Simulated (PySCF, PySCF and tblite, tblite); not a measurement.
# C4H6F2: a scan of ring puckering, part 2 of 4

PySCF and tblite. Atoms count from 0. Earlier steps stand in the parts before.

### Step 9. Shieldings, coordinate held at 7.8: PBE0/pcSseg-1 in chloroform

What the job is given:

```
{"job": {"kind": "nmr", "xc": "PBE0", "basis": "pcSseg-1", "solvent": "chloroform", "every": 1, "pop": false}, "charge": 0, "multiplicity": 1}
F      1.941930    -0.074432    -0.825520
C      1.016286    -0.026865     0.167942
F      1.736174    -0.027281     1.321010
C     -0.014198     1.093115     0.023835
C     -1.083757     0.029353    -0.290997
C     -0.081230    -1.086227     0.062807
H      0.208444     1.805659    -0.766225
H     -0.168425     1.620636     0.961557
H     -1.382093     0.020755    -1.335890
H     -1.970527     0.067902     0.335716
H     -0.268374    -1.569709     1.018091
H      0.097703    -1.837613    -0.702036
```

The program printed:

```text
coarse grid: 10240 points
cycle   1  E = -355.1648325135  dE =  8.003e-01  |g| = 6.877e-01  |ddm| = 3.021e+00
cycle   2  E = -355.1092536002  dE =  5.558e-02  |g| = 9.373e-01  |ddm| = 8.407e-01
cycle   3  E = -355.2463938682  dE = -1.371e-01  |g| = 6.036e-02  |ddm| = 4.779e-01
cycle   4  E = -355.2469884277  dE = -5.946e-04  |g| = 3.178e-02  |ddm| = 6.245e-02
cycle   5  E = -355.2472107055  dE = -2.223e-04  |g| = 3.006e-03  |ddm| = 2.349e-02
cycle   6  E = -355.2472124234  dE = -1.718e-06  |g| = 1.097e-03  |ddm| = 3.038e-03
final grid: 100272 points
cycle   7  E = -355.2973536609  dE = -3.940e-05  |g| = 8.108e-03  |ddm| = 2.686e-02
cycle   8  E = -355.2973428400  dE =  1.082e-05  |g| = 1.135e-02  |ddm| = 1.299e-02
cycle   9  E = -355.2973679509  dE = -2.511e-05  |g| = 7.276e-04  |ddm| = 7.073e-03
cycle  10  E = -355.2973680381  dE = -8.726e-08  |g| = 2.574e-04  |ddm| = 5.922e-04
cycle  11  E = -355.2973680496  dE = -1.145e-08  |g| = 3.190e-05  |ddm| = 1.559e-04
cycle  12  E = -355.2973680498  dE = -1.919e-10  |g| = 1.054e-05  |ddm| = 3.059e-05
converged SCF energy = -355.2973680498

GIAO shielding tensors (ppm)
atom      isotropic    diamagn.    paramagn.     s11        s22        s33       span
  0 F      288.318     474.371    -186.053    203.398    314.833    346.722    143.325
  1 C       58.626     243.936    -185.310     31.940     49.849     94.091     62.151
  2 F      270.517     473.778    -203.261    179.472    293.202    338.876    159.404
  3 C      149.129     251.248    -102.119    128.271    141.410    177.707     49.436
  4 C      178.470     248.533     -70.063    165.199    184.193    186.019     20.820
  5 C      149.098     251.233    -102.136    128.219    141.375    177.698     49.479
  6 H       28.937      29.503      -0.566     25.621     27.022     34.167      8.545
  7 H       28.864      29.754      -0.890     25.730     27.440     33.423      7.693
  8 H       29.876      29.719       0.158     26.484     27.059     36.086      9.603
  9 H       29.916      29.426       0.490     26.205     26.977     36.566     10.362
 10 H       28.860      29.747      -0.887     25.722     27.436     33.422      7.700
 11 H       28.936      29.505      -0.569     25.621     27.026     34.161      8.539
```

Run time: 16 s. Hardware: 1 thread of Arm Neoverse N1, shared host; peak memory 0.71 GiB.

In short: HOMO -8.76 eV, LUMO 1.65 eV; dipole 2.78 D.

### Step 10. Shieldings, coordinate held at 34.5: PBE0/pcSseg-1 in chloroform

What the job is given:

```
{"job": {"kind": "nmr", "xc": "PBE0", "basis": "pcSseg-1", "solvent": "chloroform", "every": 1, "pop": false}, "charge": 0, "multiplicity": 1}
F      1.541293    -0.066083    -1.224642
C      1.012047    -0.018039     0.014206
F      2.075919    -0.036090     0.862556
C     -0.055131     1.051364     0.205974
C     -0.975642     0.021388    -0.473907
C     -0.141920    -1.046543     0.247170
H      0.107360     2.009985    -0.285534
H     -0.278562     1.193468     1.256115
H     -0.830547    -0.005385    -1.548220
H     -2.037001     0.069831    -0.236906
H     -0.368543    -1.135609     1.301371
H     -0.033051    -2.024803    -0.215967
```

The program printed:

```text
coarse grid: 10240 points
cycle   1  E = -355.1545196999  dE =  8.519e-01  |g| = 6.825e-01  |ddm| = 2.960e+00
cycle   2  E = -355.0991589112  dE =  5.536e-02  |g| = 9.303e-01  |ddm| = 8.245e-01
cycle   3  E = -355.2351775596  dE = -1.360e-01  |g| = 5.913e-02  |ddm| = 4.774e-01
cycle   4  E = -355.2357266659  dE = -5.491e-04  |g| = 3.247e-02  |ddm| = 6.321e-02
cycle   5  E = -355.2359585290  dE = -2.319e-04  |g| = 3.459e-03  |ddm| = 2.535e-02
cycle   6  E = -355.2359607237  dE = -2.195e-06  |g| = 1.447e-03  |ddm| = 3.608e-03
final grid: 100272 points
cycle   7  E = -355.2855824146  dE = -3.967e-05  |g| = 8.075e-03  |ddm| = 2.933e-02
cycle   8  E = -355.2855710500  dE =  1.136e-05  |g| = 1.142e-02  |ddm| = 1.351e-02
cycle   9  E = -355.2855966200  dE = -2.557e-05  |g| = 7.411e-04  |ddm| = 7.456e-03
cycle  10  E = -355.2855967093  dE = -8.931e-08  |g| = 2.465e-04  |ddm| = 6.094e-04
cycle  11  E = -355.2855967194  dE = -1.018e-08  |g| = 3.596e-05  |ddm| = 1.565e-04
cycle  12  E = -355.2855967197  dE = -2.271e-10  |g| = 1.334e-05  |ddm| = 3.278e-05
converged SCF energy = -355.2855967197

GIAO shielding tensors (ppm)
atom      isotropic    diamagn.    paramagn.     s11        s22        s33       span
  0 F      334.753     473.858    -139.105    250.851    363.508    389.900    139.048
  1 C       59.367     242.718    -183.352     40.808     49.347     87.944     47.136
  2 F      270.172     473.143    -202.971    183.135    291.929    335.452    152.317
  3 C      146.244     251.699    -105.455    129.982    145.080    163.670     33.688
  4 C      171.063     249.390     -78.327    152.500    173.218    187.470     34.970
  5 C      143.611     251.819    -108.207    126.594    141.185    163.055     36.461
  6 H       29.341      29.584      -0.242     25.720     26.136     36.168     10.449
  7 H       29.236      30.418      -1.182     26.717     27.326     33.664      6.948
  8 H       29.990      30.526      -0.537     25.496     29.188     35.284      9.788
  9 H       29.911      29.468       0.443     25.733     26.700     37.301     11.568
 10 H       29.240      30.505      -1.264     26.764     27.357     33.600      6.836
 11 H       29.310      29.739      -0.429     25.770     26.152     36.007     10.237
```

Run time: 16 s. Hardware: 1 thread of Arm Neoverse N1, shared host; peak memory 0.69 GiB.

This run: HOMO -8.69 eV, LUMO 1.71 eV; dipole 2.73 D.

### Step 11. Shieldings, coordinate held at -28.8: PBE0/pcSseg-1 in chloroform

What the job is given:

```
{"job": {"kind": "nmr", "xc": "PBE0", "basis": "pcSseg-1", "solvent": "chloroform", "every": 1, "pop": false}, "charge": 0, "multiplicity": 1}
F      2.240109    -0.067750    -0.090484
C      0.951995    -0.016622     0.341885
F      1.025162     0.004012     1.692154
C      0.037063     1.055324    -0.241630
C     -1.093268     0.035683    -0.012917
C     -0.039135    -1.067474    -0.202345
H      0.256750     1.213965    -1.291909
H     -0.006683     2.005620     0.286551
H     -1.924993     0.052378    -0.713046
H     -1.461060     0.067497     1.008073
H     -0.141530    -1.986592     0.369640
H      0.171813    -1.282556    -1.243755
```

The program printed:

```text
coarse grid: 10240 points
cycle   1  E = -355.1629472190  dE =  8.363e-01  |g| = 6.824e-01  |ddm| = 2.961e+00
cycle   2  E = -355.1085195259  dE =  5.443e-02  |g| = 9.283e-01  |ddm| = 8.253e-01
cycle   3  E = -355.2433822231  dE = -1.349e-01  |g| = 5.968e-02  |ddm| = 4.762e-01
cycle   4  E = -355.2439491424  dE = -5.669e-04  |g| = 3.210e-02  |ddm| = 6.318e-02
cycle   5  E = -355.2441757712  dE = -2.266e-04  |g| = 3.244e-03  |ddm| = 2.483e-02
cycle   6  E = -355.2441777249  dE = -1.954e-06  |g| = 1.303e-03  |ddm| = 3.337e-03
final grid: 100272 points
cycle   7  E = -355.2928617923  dE = -3.788e-05  |g| = 7.946e-03  |ddm| = 2.948e-02
cycle   8  E = -355.2928510891  dE =  1.070e-05  |g| = 1.116e-02  |ddm| = 1.338e-02
cycle   9  E = -355.2928756030  dE = -2.451e-05  |g| = 7.341e-04  |ddm| = 7.255e-03
cycle  10  E = -355.2928756909  dE = -8.791e-08  |g| = 2.429e-04  |ddm| = 5.951e-04
cycle  11  E = -355.2928757009  dE = -9.957e-09  |g| = 3.489e-05  |ddm| = 1.561e-04
cycle  12  E = -355.2928757011  dE = -2.145e-10  |g| = 1.227e-05  |ddm| = 3.106e-05
converged SCF energy = -355.2928757011

GIAO shielding tensors (ppm)
atom      isotropic    diamagn.    paramagn.     s11        s22        s33       span
  0 F      268.449     473.206    -204.757    179.865    290.136    335.345    155.480
  1 C       58.816     243.023    -184.207     39.548     49.155     87.745     48.197
  2 F      326.815     474.262    -147.447    246.287    360.105    374.052    127.765
  3 C      147.106     251.632    -104.525    129.451    144.696    167.173     37.722
  4 C      172.440     249.135     -76.694    155.767    175.767    185.787     30.021
  5 C      145.905     251.688    -105.783    128.056    142.834    166.825     38.769
  6 H       29.141      30.297      -1.156     26.806     27.071     33.547      6.741
  7 H       29.272      29.587      -0.314     25.730     26.308     35.779     10.049
  8 H       29.934      29.435       0.499     25.835     26.786     37.182     11.347
  9 H       29.977      30.375      -0.398     25.996     28.448     35.488      9.492
 10 H       29.258      29.664      -0.406     25.758     26.317     35.698      9.939
 11 H       29.151      30.343      -1.192     26.839     27.091     33.523      6.684
```

Run time: 16 s. Hardware: 1 thread of Arm Neoverse N1, shared host; peak memory 0.7 GiB.

Key values: HOMO -8.77 eV, LUMO 1.70 eV; dipole 2.75 D.

### Step 12. Shieldings, coordinate held at -15.4: PBE0/pcSseg-1 in chloroform

What the job is given:

```
{"job": {"kind": "nmr", "xc": "PBE0", "basis": "pcSseg-1", "solvent": "chloroform", "every": 1, "pop": false}, "charge": 0, "multiplicity": 1}
F      2.178983    -0.074584    -0.368103
C      0.985041    -0.024699     0.279658
F      1.298362    -0.009634     1.600490
C      0.018523     1.081453    -0.141533
C     -1.109877     0.033041    -0.117004
C     -0.050262    -1.084589    -0.101314
H      0.254384     1.443980    -1.138399
H     -0.061397     1.917195     0.549227
H     -1.784819     0.037773    -0.968570
H     -1.684746     0.069217     0.804444
H     -0.181302    -1.887356     0.619693
H      0.160703    -1.496934    -1.084171
```

The program printed:

```text
coarse grid: 10240 points
cycle   1  E = -355.1652126028  dE =  8.084e-01  |g| = 6.861e-01  |ddm| = 2.992e+00
cycle   2  E = -355.1100506894  dE =  5.516e-02  |g| = 9.346e-01  |ddm| = 8.359e-01
cycle   3  E = -355.2463770904  dE = -1.363e-01  |g| = 6.040e-02  |ddm| = 4.781e-01
cycle   4  E = -355.2469706431  dE = -5.936e-04  |g| = 3.179e-02  |ddm| = 6.284e-02
cycle   5  E = -355.2471929450  dE = -2.223e-04  |g| = 3.041e-03  |ddm| = 2.389e-02
cycle   6  E = -355.2471946969  dE = -1.752e-06  |g| = 1.134e-03  |ddm| = 3.083e-03
final grid: 100272 points
cycle   7  E = -355.2975933578  dE = -3.645e-05  |g| = 7.866e-03  |ddm| = 2.516e-02
cycle   8  E = -355.2975831924  dE =  1.017e-05  |g| = 1.098e-02  |ddm| = 1.279e-02
cycle   9  E = -355.2976070098  dE = -2.382e-05  |g| = 7.405e-04  |ddm| = 6.982e-03
cycle  10  E = -355.2976070990  dE = -8.917e-08  |g| = 2.443e-04  |ddm| = 5.886e-04
cycle  11  E = -355.2976071090  dE = -1.005e-08  |g| = 3.407e-05  |ddm| = 1.515e-04
cycle  12  E = -355.2976071092  dE = -2.152e-10  |g| = 1.151e-05  |ddm| = 3.151e-05
converged SCF energy = -355.2976071092

GIAO shielding tensors (ppm)
atom      isotropic    diamagn.    paramagn.     s11        s22        s33       span
  0 F      267.214     473.512    -206.298    175.772    289.020    336.850    161.078
  1 C       58.401     243.669    -185.268     34.084     49.561     91.560     57.475
  2 F      301.342     474.553    -173.211    219.956    332.804    351.265    131.309
  3 C      148.669     251.315    -102.646    128.449    142.512    175.046     46.597
  4 C      176.658     248.607     -71.949    162.751    181.971    185.253     22.502
  5 C      148.589     251.315    -102.726    128.384    142.364    175.020     46.635
  6 H       28.916      29.940      -1.024     25.962     27.451     33.336      7.374
  7 H       29.043      29.504      -0.461     25.658     26.755     34.716      9.057
  8 H       29.934      29.373       0.561     26.060     26.943     36.798     10.738
  9 H       29.885      29.946      -0.060     26.493     27.312     35.851      9.358
 10 H       29.047      29.511      -0.465     25.665     26.758     34.717      9.052
 11 H       28.919      29.948      -1.029     25.966     27.455     33.336      7.371
```

It took 16 s on 1 thread of Arm Neoverse N1, shared host; peak memory 0.65 GiB.

This run: HOMO -8.78 eV, LUMO 1.65 eV; dipole 2.77 D.

### Step 13. Shieldings, coordinate held at 0: PBE0/pcSseg-1 in chloroform

What the job is given:

```
{"job": {"kind": "nmr", "xc": "PBE0", "basis": "pcSseg-1", "solvent": "chloroform", "every": 1, "pop": false}, "charge": 0, "multiplicity": 1}
F      2.039224    -0.072654    -0.678448
C      1.010286    -0.025951     0.208582
F      1.600491    -0.023488     1.433055
C     -0.002711     1.094206    -0.029971
C     -1.099662     0.030765    -0.233775
C     -0.069722    -1.089891     0.009643
H      0.230531     1.698755    -0.902621
H     -0.131701     1.738462     0.835815
H     -1.531472     0.026720    -1.231029
H     -1.898866     0.069422     0.501469
H     -0.237264    -1.692614     0.898639
H      0.122801    -1.738438    -0.841067
```

The program printed:

```text
coarse grid: 10240 points
cycle   1  E = -355.1654420677  dE =  7.972e-01  |g| = 6.885e-01  |ddm| = 3.034e+00
cycle   2  E = -355.1095581206  dE =  5.588e-02  |g| = 9.390e-01  |ddm| = 8.433e-01
cycle   3  E = -355.2471930370  dE = -1.376e-01  |g| = 6.045e-02  |ddm| = 4.784e-01
cycle   4  E = -355.2477912247  dE = -5.982e-04  |g| = 3.179e-02  |ddm| = 6.239e-02
cycle   5  E = -355.2480137425  dE = -2.225e-04  |g| = 2.998e-03  |ddm| = 2.334e-02
cycle   6  E = -355.2480154546  dE = -1.712e-06  |g| = 1.088e-03  |ddm| = 3.034e-03
final grid: 100272 points
cycle   7  E = -355.2971200377  dE = -3.639e-05  |g| = 8.073e-03  |ddm| = 2.839e-02
cycle   8  E = -355.2971093063  dE =  1.073e-05  |g| = 1.128e-02  |ddm| = 1.294e-02
cycle   9  E = -355.2971343343  dE = -2.503e-05  |g| = 7.486e-04  |ddm| = 7.024e-03
cycle  10  E = -355.2971344273  dE = -9.301e-08  |g| = 2.387e-04  |ddm| = 5.973e-04
cycle  11  E = -355.2971344370  dE = -9.604e-09  |g| = 3.315e-05  |ddm| = 1.470e-04
cycle  12  E = -355.2971344372  dE = -2.066e-10  |g| = 1.112e-05  |ddm| = 3.100e-05
converged SCF energy = -355.2971344372

GIAO shielding tensors (ppm)
atom      isotropic    diamagn.    paramagn.     s11        s22        s33       span
  0 F      277.742     474.089    -196.346    189.092    301.879    342.257    153.165
  1 C       58.743     244.043    -185.301     31.171     49.931     95.126     63.956
  2 F      277.497     474.088    -196.591    188.834    301.358    342.299    153.465
  3 C      149.265     251.233    -101.968    128.190    140.932    178.673     50.482
  4 C      179.171     248.528     -69.356    166.093    185.010    186.410     20.317
  5 C      149.258     251.220    -101.962    128.180    140.915    178.678     50.498
  6 H       28.870      29.588      -0.717     25.628     27.270     33.714      8.086
  7 H       28.874      29.594      -0.720     25.640     27.279     33.703      8.064
  8 H       29.887      29.540       0.348     26.361     26.983     36.319      9.958
  9 H       29.890      29.531       0.360     26.358     26.980     36.333      9.975
 10 H       28.870      29.591      -0.721     25.631     27.279     33.699      8.068
 11 H       28.865      29.582      -0.717     25.618     27.266     33.711      8.092
```

It took 16 s on 1 thread of Arm Neoverse N1, shared host; peak memory 0.69 GiB.

This run: HOMO -8.75 eV, LUMO 1.66 eV; dipole 2.77 D.

### Step 14. Shieldings, coordinate held at 15.4: PBE0/pcSseg-1 in chloroform

What the job is given:

```
{"job": {"kind": "nmr", "xc": "PBE0", "basis": "pcSseg-1", "solvent": "chloroform", "every": 1, "pop": false}, "charge": 0, "multiplicity": 1}
F      1.831066    -0.072929    -0.960669
C      1.018333    -0.027844     0.125872
F      1.855136    -0.035281     1.197105
C     -0.025175     1.087291     0.075032
C     -1.061518     0.028225    -0.345710
C     -0.093886    -1.078144     0.114433
H      0.184188     1.889988    -0.627416
H     -0.201742     1.498085     1.065234
H     -1.223678     0.013817    -1.420141
H     -2.018771     0.068319     0.166928
H     -0.294401    -1.440982     1.118714
H      0.063342    -1.915797    -0.559912
```

The program printed:

```text
coarse grid: 10240 points
cycle   1  E = -355.1645546695  dE =  8.083e-01  |g| = 6.861e-01  |ddm| = 2.993e+00
cycle   2  E = -355.1094619281  dE =  5.509e-02  |g| = 9.342e-01  |ddm| = 8.358e-01
cycle   3  E = -355.2457107093  dE = -1.362e-01  |g| = 6.034e-02  |ddm| = 4.780e-01
cycle   4  E = -355.2463016953  dE = -5.910e-04  |g| = 3.181e-02  |ddm| = 6.280e-02
cycle   5  E = -355.2465243408  dE = -2.226e-04  |g| = 3.040e-03  |ddm| = 2.390e-02
cycle   6  E = -355.2465260919  dE = -1.751e-06  |g| = 1.131e-03  |ddm| = 3.082e-03
final grid: 100272 points
cycle   7  E = -355.2976105841  dE = -4.070e-05  |g| = 8.063e-03  |ddm| = 2.522e-02
cycle   8  E = -355.2975997989  dE =  1.079e-05  |g| = 1.131e-02  |ddm| = 1.307e-02
cycle   9  E = -355.2976246993  dE = -2.490e-05  |g| = 7.231e-04  |ddm| = 7.128e-03
cycle  10  E = -355.2976247847  dE = -8.546e-08  |g| = 2.628e-04  |ddm| = 5.864e-04
cycle  11  E = -355.2976247967  dE = -1.196e-08  |g| = 3.220e-05  |ddm| = 1.623e-04
cycle  12  E = -355.2976247969  dE = -1.943e-10  |g| = 1.092e-05  |ddm| = 3.135e-05
converged SCF energy = -355.2976247969

GIAO shielding tensors (ppm)
atom      isotropic    diamagn.    paramagn.     s11        s22        s33       span
  0 F      301.496     474.521    -173.025    220.117    333.113    351.259    131.142
  1 C       58.392     243.699    -185.307     34.097     49.523     91.557     57.460
  2 F      267.210     473.527    -206.317    175.644    289.161    336.826    161.182
  3 C      148.692     251.310    -102.618    128.448    142.525    175.103     46.655
  4 C      176.677     248.603     -71.926    162.740    181.987    185.305     22.564
  5 C      148.600     251.305    -102.705    128.369    142.369    175.063     46.693
  6 H       29.050      29.500      -0.450     25.662     26.759     34.728      9.066
  7 H       28.920      29.957      -1.037     25.966     27.458     33.336      7.370
  8 H       29.886      29.936      -0.050     26.492     27.313     35.854      9.362
  9 H       29.935      29.380       0.555     26.056     26.948     36.801     10.744
 10 H       28.919      29.957      -1.037     25.965     27.456     33.336      7.371
 11 H       29.049      29.511      -0.461     25.663     26.764     34.721      9.057
```

Run time: 16 s. Hardware: 1 thread of Arm Neoverse N1, shared host; peak memory 0.69 GiB.

Key values: HOMO -8.78 eV, LUMO 1.65 eV; dipole 2.77 D.

[end of part 2 of 4]
